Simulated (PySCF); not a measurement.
PySCF job for C4H8, SMILES C(C)(C)=C (connectivity only; charge and spin as stated), charge +1, multiplicity 2, PBE/def2-TZVP. Geometry optimised at TPSSh-D3(BJ)/def2-SVP. The multiplicity is an assumed one; no other spin state was optimised.

```python
import numpy as np
from pyscf import gto, scf, dft, lo
from pyscf.data import radii
from pyscf.prop.polarizability import uks as pol

mol = gto.M(
    atom='''
    C    -1.27708996    0.01844858   -0.67388404
    C     0.00000000    0.00000000    0.05728959
    C     1.27708997   -0.01844858   -0.67388403
    C    -0.00000001   -0.00000000    1.48541201
    H    -1.18679828    0.48399348   -1.66665047
    H    -1.52785263   -1.05161652   -0.86963234
    H    -2.11195877    0.43714261   -0.09514224
    H     1.52785264    1.05161651   -0.86963232
    H     2.11195877   -0.43714261   -0.09514222
    H     1.18679830   -0.48399349   -1.66665045
    H     0.93963479    0.03435132    2.04662442
    H    -0.93963481   -0.03435132    2.04662441
    ''',
    basis='def2-TZVP',
    charge=1,
    spin=1,
    max_memory=1600,
    verbose=4,
)
mf = dft.UKS(mol, xc='pbe').density_fit(auxbasis='def2-universal-jkfit')
mf.grids.level = 3
mf.conv_tol = 1e-10
mf.max_cycle = 100
mf.kernel()
fine, coarse = mf.grids, dft.Grids(mol).set(level=1).build(with_non0tab=True)
for _ in range(3):  # follow internal instabilities
    mf.grids = coarse
    mo, _, stable, _ = mf.stability(return_status=True, nroots=4)
    mf.grids = fine
    if stable:
        break
    mf.kernel(mf.make_rdm1(mo, mf.mo_occ))
mf.analyze()

# [left out here: the lines that compute and print the populations, bond orders and multipoles]
```

It prints:

```
PySCF version 2.14.0

[INPUT] verbose = 4
[INPUT] num. atoms = 12
[INPUT] num. electrons = 31
[INPUT] charge = 1
[INPUT] spin (= nelec alpha-beta = 2S) = 1
[INPUT] symmetry False subgroup None
[INPUT] Mole.unit = angstrom
[INPUT] Symbol           X                Y                Z      unit          X                Y                Z       unit  Magmom
[INPUT]  1 C     -1.277089960000   0.018448580000  -0.673884040000 AA   -2.413350260832   0.034862763587  -1.273456275315 Bohr   0.0
[INPUT]  2 C      0.000000000000   0.000000000000   0.057289590000 AA    0.000000000000   0.000000000000   0.108261634889 Bohr   0.0
[INPUT]  3 C      1.277089970000  -0.018448580000  -0.673884030000 AA    2.413350279729  -0.034862763587  -1.273456256418 Bohr   0.0
[INPUT]  4 C     -0.000000010000   0.000000000000   1.485412010000 AA   -0.000000018897   0.000000000000   2.807021881040 Bohr   0.0
[INPUT]  5 H     -1.186798280000   0.483993480000  -1.666650470000 AA   -2.242723714305   0.914615123275  -3.149512933678 Bohr   0.0
[INPUT]  6 H     -1.527852630000  -1.051616520000  -0.869632340000 AA   -2.887223029396  -1.987267210868  -1.643366951665 Bohr   0.0
[INPUT]  7 H     -2.111958770000   0.437142610000  -0.095142240000 AA   -3.991023661673   0.826079810278  -0.179792776478 Bohr   0.0
[INPUT]  8 H      1.527852640000   1.051616510000  -0.869632320000 AA    2.887223048294   1.987267191971  -1.643366913870 Bohr   0.0
[INPUT]  9 H      2.111958770000  -0.437142610000  -0.095142220000 AA    3.991023661673  -0.826079810278  -0.179792738683 Bohr   0.0
[INPUT] 10 H      1.186798300000  -0.483993490000  -1.666650450000 AA    2.242723752099  -0.914615142172  -3.149512895883 Bohr   0.0
[INPUT] 11 H      0.939634790000   0.034351320000   2.046624420000 AA    1.775652410213   0.064914586817   3.867559633647 Bohr   0.0
[INPUT] 12 H     -0.939634810000  -0.034351320000   2.046624410000 AA   -1.775652448008  -0.064914586817   3.867559614750 Bohr   0.0

nuclear repulsion = 118.833769980976
[...]
spin_pop of  9 H 2s        0.00003
spin_pop of  9 H 3s        0.00001
spin_pop of  9 H 2px      -0.00000
spin_pop of  9 H 2py      -0.00001
spin_pop of  9 H 2pz       0.00004
spin_pop of  10 H 1s       -0.01797
spin_pop of  10 H 2s       -0.00020
spin_pop of  10 H 3s        0.00010
spin_pop of  10 H 2px      -0.00006
spin_pop of  10 H 2py       0.00009
spin_pop of  10 H 2pz      -0.00002
spin_pop of  11 H 1s       -0.01797
spin_pop of  11 H 2s       -0.00020
spin_pop of  11 H 3s        0.00010
spin_pop of  11 H 2px      -0.00006
spin_pop of  11 H 2py       0.00009
spin_pop of  11 H 2pz      -0.00002
 ** Mulliken Spin Density (per atom)  **
spin density of  0 C =      0.02368
spin density of  1 C =      0.21509
spin density of  2 C =      0.02368
spin density of  3 C =      0.66248
spin density of  4 H =      0.00857
spin density of  5 H =      0.04229
spin density of  6 H =      0.00474
spin density of  7 H =      0.04229
spin density of  8 H =      0.00474
spin density of  9 H =      0.00857
spin density of  10 H =     -0.01806
spin density of  11 H =     -0.01806
 ** Mulliken pop alpha/beta on meta-lowdin orthogonal AOs **
 ** Mulliken pop       alpha | beta **
pop of  0 C 1s        0.99992 | 0.99992
pop of  0 C 2s        0.51627 | 0.51750
pop of  0 C 3s        0.00132 | 0.00128
pop of  0 C 4s        0.00063 | 0.00062
pop of  0 C 5s        0.00003 | 0.00003
pop of  0 C 2px       0.52161 | 0.52493
pop of  0 C 2py       0.56971 | 0.54022
pop of  0 C 2pz       0.56602 | 0.56787
pop of  0 C 3px       0.00230 | 0.00228
pop of  0 C 3py       0.00135 | 0.00114
pop of  0 C 3pz       0.00179 | 0.00176
pop of  0 C 4px       0.00026 | 0.00027
pop of  0 C 4py       0.00021 | 0.00020
pop of  0 C 4pz       0.00022 | 0.00023
pop of  0 C 3dxy      0.00013 | 0.00013
pop of  0 C 3dyz      0.00042 | 0.00028
pop of  0 C 3dz^2     0.00045 | 0.00045
pop of  0 C 3dxz      0.00086 | 0.00087
pop of  0 C 3dx2-y2    0.00084 | 0.00081
pop of  0 C 4dxy      0.00009 | 0.00004
pop of  0 C 4dyz      0.00005 | 0.00005
pop of  0 C 4dz^2     0.00017 | 0.00015
pop of  0 C 4dxz      0.00008 | 0.00008
pop of  0 C 4dx2-y2    0.00008 | 0.00008
pop of  0 C 4f-3      0.00017 | 0.00014
pop of  0 C 4f-2      0.00012 | 0.00011
pop of  0 C 4f-1      0.00029 | 0.00027
pop of  0 C 4f+0      0.00013 | 0.00013
pop of  0 C 4f+1      0.00002 | 0.00002
pop of  0 C 4f+2      0.00034 | 0.00032
pop of  0 C 4f+3      0.00009 | 0.00009
pop of  1 C 1s        0.99993 | 0.99993
pop of  1 C 2s        0.50529 | 0.49891
pop of  1 C 3s        0.00177 | 0.00186
pop of  1 C 4s        0.00007 | 0.00009
pop of  1 C 5s        0.00003 | 0.00003
pop of  1 C 2px       0.52726 | 0.52195
pop of  1 C 2py       0.42823 | 0.21667
pop of  1 C 2pz       0.50998 | 0.51884
pop of  1 C 3px       0.00174 | 0.00177
pop of  1 C 3py       0.00103 | 0.00069
pop of  1 C 3pz       0.00211 | 0.00221
pop of  1 C 4px       0.00011 | 0.00011
pop of  1 C 4py       0.00013 | 0.00009
pop of  1 C 4pz       0.00022 | 0.00024
pop of  1 C 3dxy      0.00027 | 0.00028
pop of  1 C 3dyz      0.00115 | 0.00004
pop of  1 C 3dz^2     0.00077 | 0.00091
pop of  1 C 3dxz      0.00035 | 0.00038
pop of  1 C 3dx2-y2    0.00056 | 0.00077
pop of  1 C 4dxy      0.00005 | 0.00004
pop of  1 C 4dyz      0.00001 | 0.00001
pop of  1 C 4dz^2     0.00016 | 0.00017
pop of  1 C 4dxz      0.00026 | 0.00026
pop of  1 C 4dx2-y2    0.00009 | 0.00010
pop of  1 C 4f-3      0.00007 | 0.00006
pop of  1 C 4f-2      0.00000 | 0.00000
pop of  1 C 4f-1      0.00007 | 0.00005
pop of  1 C 4f+0      0.00041 | 0.00049
pop of  1 C 4f+1      0.00003 | 0.00004
pop of  1 C 4f+2      0.00029 | 0.00029
pop of  1 C 4f+3      0.00017 | 0.00022
pop of  2 C 1s        0.99992 | 0.99992
pop of  2 C 2s        0.51627 | 0.51750
pop of  2 C 3s        0.00132 | 0.00128
pop of  2 C 4s        0.00063 | 0.00062
pop of  2 C 5s        0.00003 | 0.00003
pop of  2 C 2px       0.52161 | 0.52493
pop of  2 C 2py       0.56971 | 0.54022
pop of  2 C 2pz       0.56602 | 0.56787
pop of  2 C 3px       0.00230 | 0.00228
pop of  2 C 3py       0.00135 | 0.00114
pop of  2 C 3pz       0.00179 | 0.00176
pop of  2 C 4px       0.00026 | 0.00027
pop of  2 C 4py       0.00021 | 0.00020
pop of  2 C 4pz       0.00022 | 0.00023
pop of  2 C 3dxy      0.00013 | 0.00013
pop of  2 C 3dyz      0.00042 | 0.00028
pop of  2 C 3dz^2     0.00045 | 0.00045
pop of  2 C 3dxz      0.00086 | 0.00087
pop of  2 C 3dx2-y2    0.00084 | 0.00081
pop of  2 C 4dxy      0.00009 | 0.00004
pop of  2 C 4dyz      0.00005 | 0.00005
pop of  2 C 4dz^2     0.00017 | 0.00015
pop of  2 C 4dxz      0.00008 | 0.00008
pop of  2 C 4dx2-y2    0.00008 | 0.00008
pop of  2 C 4f-3      0.00017 | 0.00014
pop of  2 C 4f-2      0.00012 | 0.00011
pop of  2 C 4f-1      0.00029 | 0.00027
pop of  2 C 4f+0      0.00013 | 0.00013
pop of  2 C 4f+1      0.00002 | 0.00002
pop of  2 C 4f+2      0.00034 | 0.00032
pop of  2 C 4f+3      0.00009 | 0.00009
pop of  3 C 1s        0.99992 | 0.99993
pop of  3 C 2s        0.56299 | 0.53446
pop of  3 C 3s        0.00188 | 0.00210
pop of  3 C 4s        0.00043 | 0.00037
pop of  3 C 5s        0.00003 | 0.00003
pop of  3 C 2px       0.60124 | 0.58420
pop of  3 C 2py       0.64216 | 0.03060
pop of  3 C 2pz       0.53073 | 0.52484
pop of  3 C 3px       0.00206 | 0.00221
pop of  3 C 3py       0.00077 | 0.00026
pop of  3 C 3pz       0.00352 | 0.00358
pop of  3 C 4px       0.00026 | 0.00021
pop of  3 C 4py       0.00006 | 0.00003
pop of  3 C 4pz       0.00032 | 0.00039
pop of  3 C 3dxy      0.00004 | 0.00005
pop of  3 C 3dyz      0.00064 | 0.00003
pop of  3 C 3dz^2     0.00123 | 0.00139
pop of  3 C 3dxz      0.00050 | 0.00049
pop of  3 C 3dx2-y2    0.00079 | 0.00168
pop of  3 C 4dxy      0.00000 | 0.00000
pop of  3 C 4dyz      0.00001 | 0.00001
pop of  3 C 4dz^2     0.00003 | 0.00002
pop of  3 C 4dxz      0.00032 | 0.00033
pop of  3 C 4dx2-y2    0.00003 | 0.00001
pop of  3 C 4f-3      0.00002 | 0.00002
pop of  3 C 4f-2      0.00001 | 0.00001
pop of  3 C 4f-1      0.00006 | 0.00001
pop of  3 C 4f+0      0.00038 | 0.00041
pop of  3 C 4f+1      0.00006 | 0.00009
pop of  3 C 4f+2      0.00038 | 0.00042
pop of  3 C 4f+3      0.00014 | 0.00033
pop of  4 H 1s        0.41041 | 0.40192
pop of  4 H 2s        0.00271 | 0.00267
pop of  4 H 3s        0.00161 | 0.00160
pop of  4 H 2px       0.00002 | 0.00002
pop of  4 H 2py       0.00006 | 0.00007
pop of  4 H 2pz       0.00031 | 0.00028
pop of  5 H 1s        0.41079 | 0.36881
pop of  5 H 2s        0.00289 | 0.00268
pop of  5 H 3s        0.00158 | 0.00152
pop of  5 H 2px       0.00009 | 0.00010
pop of  5 H 2py       0.00031 | 0.00025
pop of  5 H 2pz       0.00006 | 0.00006
pop of  6 H 1s        0.41232 | 0.40767
pop of  6 H 2s        0.00270 | 0.00264
pop of  6 H 3s        0.00158 | 0.00156
pop of  6 H 2px       0.00027 | 0.00027
pop of  6 H 2py       0.00005 | 0.00006
pop of  6 H 2pz       0.00006 | 0.00004
pop of  7 H 1s        0.41079 | 0.36881
pop of  7 H 2s        0.00289 | 0.00268
pop of  7 H 3s        0.00158 | 0.00152
pop of  7 H 2px       0.00009 | 0.00010
pop of  7 H 2py       0.00031 | 0.00025
pop of  7 H 2pz       0.00006 | 0.00006
pop of  8 H 1s        0.41232 | 0.40767
pop of  8 H 2s        0.00270 | 0.00264
pop of  8 H 3s        0.00158 | 0.00156
pop of  8 H 2px       0.00027 | 0.00027
pop of  8 H 2py       0.00005 | 0.00006
pop of  8 H 2pz       0.00006 | 0.00004
pop of  9 H 1s        0.41041 | 0.40192
pop of  9 H 2s        0.00271 | 0.00267
pop of  9 H 3s        0.00161 | 0.00160
pop of  9 H 2px       0.00002 | 0.00002
pop of  9 H 2py       0.00006 | 0.00007
pop of  9 H 2pz       0.00031 | 0.00028
pop of  10 H 1s        0.39338 | 0.41135
pop of  10 H 2s        0.00355 | 0.00376
pop of  10 H 3s        0.00198 | 0.00188
pop of  10 H 2px       0.00026 | 0.00032
pop of  10 H 2py       0.00009 | 0.00000
pop of  10 H 2pz       0.00017 | 0.00019
pop of  11 H 1s        0.39338 | 0.41135
pop of  11 H 2s        0.00355 | 0.00376
pop of  11 H 3s        0.00198 | 0.00188
pop of  11 H 2px       0.00026 | 0.00032
pop of  11 H 2py       0.00009 | 0.00000
pop of  11 H 2pz       0.00017 | 0.00019
In total            16.00000 | 15.00000
 [note: PySCF takes these on meta-Lowdin orbitals]
 ** Mulliken atomic charges   ( Nelec_alpha | Nelec_beta ) **
charge of  0C =     -0.34824  (     3.18596      3.16228 )
charge of  1C =      0.24989  (     2.98260      2.76751 )
charge of  2C =     -0.34824  (     3.18596      3.16228 )
charge of  3C =     -0.03952  (     3.35100      2.68852 )
charge of  4H =      0.17835  (     0.41511      0.40654 )
charge of  5H =      0.21087  (     0.41571      0.37342 )
charge of  6H =      0.17079  (     0.41698      0.41224 )
charge of  7H =      0.21087  (     0.41571      0.37342 )
charge of  8H =      0.17079  (     0.41698      0.41224 )
charge of  9H =      0.17835  (     0.41511      0.40654 )
charge of  10H =      0.18305  (     0.39944      0.41751 )
charge of  11H =      0.18305  (     0.39944      0.41751 )

WARN: System has nonzero charge 1; the dipole moment is origin-dependent.
Location of origin: [0. 0. 0.]

Dipole moment(X, Y, Z, Debye): -0.00000, -0.00000,  0.75951
Mulliken charges [-0.3507  0.155  -0.3507 -0.0943  0.1984  0.222   0.1876  0.222   0.1876
  0.1984  0.2123  0.2123] spin [ 0.018   0.2169  0.018   0.6658  0.0087  0.0479  0.0052  0.0479  0.0052
  0.0087 -0.0213 -0.0213]
lowdin charges [-0.2013 -0.0958 -0.2013  0.1083  0.1691  0.205   0.1623  0.205   0.1623
  0.1691  0.1586  0.1586] spin [ 0.0467  0.2316  0.0467  0.584   0.0072  0.0348  0.0049  0.0348  0.0049
  0.0072 -0.0014 -0.0014]
meta_lowdin charges [-0.3482  0.2499 -0.3482 -0.0395  0.1783  0.2109  0.1708  0.2109  0.1708
  0.1783  0.183   0.183 ] spin [ 0.0237  0.2151  0.0237  0.6625  0.0086  0.0423  0.0047  0.0423  0.0047
  0.0086 -0.0181 -0.0181]
bond order C1-C2: Mayer 1.077, Wiberg (Lowdin) 1.360
bond order C1-C3: Mayer 0.019, Wiberg (Lowdin) 0.166
bond order C2-C3: Mayer 1.077, Wiberg (Lowdin) 1.360
bond order C1-C4: Mayer 0.035, Wiberg (Lowdin) 0.211
bond order C2-C4: Mayer 1.344, Wiberg (Lowdin) 1.588
bond order C3-C4: Mayer 0.035, Wiberg (Lowdin) 0.211
bond order C1-H5: Mayer 0.934, Wiberg (Lowdin) 0.855
bond order C1-H6: Mayer 0.846, Wiberg (Lowdin) 0.789
bond order C2-H6: Mayer 0.063, Wiberg (Lowdin) 0.128
bond order C1-H7: Mayer 0.940, Wiberg (Lowdin) 0.864
bond order C2-H8: Mayer 0.063, Wiberg (Lowdin) 0.128
bond order C3-H8: Mayer 0.846, Wiberg (Lowdin) 0.789
bond order C3-H9: Mayer 0.940, Wiberg (Lowdin) 0.864
bond order C3-H10: Mayer 0.934, Wiberg (Lowdin) 0.855
bond order C4-H11: Mayer 0.934, Wiberg (Lowdin) 0.891
bond order C4-H12: Mayer 0.934, Wiberg (Lowdin) 0.891
dipole / D [-0.     -0.      0.7595] traceless quadrupole (Buckingham) / D A [[ 2.9049  0.9596  0.    ]
 [ 0.9596 -7.501   0.    ]
 [ 0.      0.      4.5962]]
ESP charges [-0.598   0.5503 -0.598  -0.1628  0.2341  0.2486  0.222   0.2486  0.222
  0.2341  0.1997  0.1997]
Isotropic polarizability 47.9228634991
Polarizability anisotropy 22.2137810221
```

Self-consistency was reached.
